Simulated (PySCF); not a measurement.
# First-order multiplets

Mapped SMILES: `[cH:1]1[cH:2][n:3][o:4][cH:5]1` (H(Xn): hydrogen on atom n).

Level of theory: J couplings at B3LYP/pcJ-1, NMR shieldings at PBE0/pcSseg-1/GIAO, geometry: GFN2-xTB, in PySCF 2.14 (relativity neglected, one conformer, no solvent).

Referencing at the same level of theory: ¹H (σref 31.72), ¹³C (σref 186.93) vs TMS.

Spectrometer: 500 MHz for ¹H. First-order analysis; couplings under 1 Hz (under 4 Hz in carbon signals) are ignored, and nearly equal couplings are merged; the smaller ones broaden or split the lines further.

(1) What pattern does H(C5) show (¹H)?

(2) What pattern does H(C2) show (¹H)?

(3) What pattern does C2 show in the proton-coupled ¹³C spectrum?

(4) What pattern does H(C1) show (¹H)?

## Answers

(1) A doublet at δ 8.68: 1.8 Hz to H(C1) (1 × ¹H, 3 bonds away). Lines in Hz from the centre (relative intensity): +0.9 (1), -0.9 (1). The outer lines are 1.8 Hz apart, the sum of the couplings kept, or 0.004 ppm at this field.

(2) A doublet at δ 8.38: 2.1 Hz to H(C1) (1 × ¹H, 3 bonds away). Lines in Hz from the centre (relative intensity): +1.1 (1), -1.1 (1). The outer lines are 2.1 Hz apart, the sum of the couplings kept, or 0.004 ppm at this field.

(3) A doublet of triplets at δ 152.8: 199.1 Hz to H(C2) (1 × ¹H, 1 bond away), 6.2 Hz to H(C1) and H(C5) (2 × ¹H, 2 or 3 bonds away). Lines in Hz from the centre (relative intensity): +105.8 (1), +99.5 (2), +93.3 (1), -93.3 (1), -99.5 (2), -105.8 (1). The outer lines are 211.5 Hz apart, the sum of the couplings kept, or 1.682 ppm at this field.

(4) A triplet at δ 6.55: 2.0 Hz to H(C2) and H(C5) (2 × ¹H, 3 bonds away). Lines in Hz from the centre (relative intensity): +2.0 (1), +0.0 (2), -2.0 (1). The outer lines are 4.0 Hz apart, the sum of the couplings kept, or 0.008 ppm at this field.

Unscaled 3J(H,H) at this level run about 10 % above measured values.

Wall times with 8 atoms in the input: PBE0/pcSseg-1 NMR shielding, 5.8 s; B3LYP/pcJ-1 indirect spin-spin coupling, 17 s. They ran on one thread (processor not recorded). This isn't a like-for-like benchmark.
